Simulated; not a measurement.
Reaction: CH6Si (SMILES C[SiH3]) → CH6Si+ (parent SMILES [SiH3]C, doublet) + e-
Each species at its own B3LYP-D3(BJ)/def2-TZVP minimum.

Quantity: adiabatic ionisation energy (electronic), in eV. Radicals and triplets start from unrestricted determinants; spin-orbit coupling is neglected. CBS(X,Y): correlation extrapolated as X^-3, Hartree-Fock from the larger set. A bracket is a step between two methods taken in the basis named. Functionals run without relativity, which enters their misses. Double hybrids freeze cores in their MP2 part. 'core' is core correlation in cc-pwCVTZ (1s frozen past Ne), 'X2C' scalar relativity in cc-pVTZ-DK, both at CCSD(T). The spin of CH6Si+ (parent SMILES C[SiH3], doublet) was assumed, and the state is the lowest solution found for it.

CCSD(T)/CBS(cc-pV(T+d)Z,cc-pV(Q+d)Z) + [CCSDT(Q) - CCSD(T)]/cc-pV(D+d)Z + core + X2C gives 10.66 eV.

Q: How far off this value is PBE/def2-TZVPD, in which direction, and how far these levels: B3LYP/def2-TZVPD, PBE0/def2-TZVPD, wB97M-V/def2-TZVPD, B2PLYP/def2-TZVPD, CCSD(T)/CBS(cc-pV(T+d)Z,cc-pV(Q+d)Z) + core + X2C?

A: PBE gives 10.42 eV, 0.24 eV below it. Differences of the others: B3LYP/def2-TZVPD -0.19; PBE0/def2-TZVPD -0.20; wB97M-V/def2-TZVPD -0.12; B2PLYP/def2-TZVPD -0.22; CCSD(T)/CBS(cc-pV(T+d)Z,cc-pV(Q+d)Z) + core + X2C 0.00 eV.
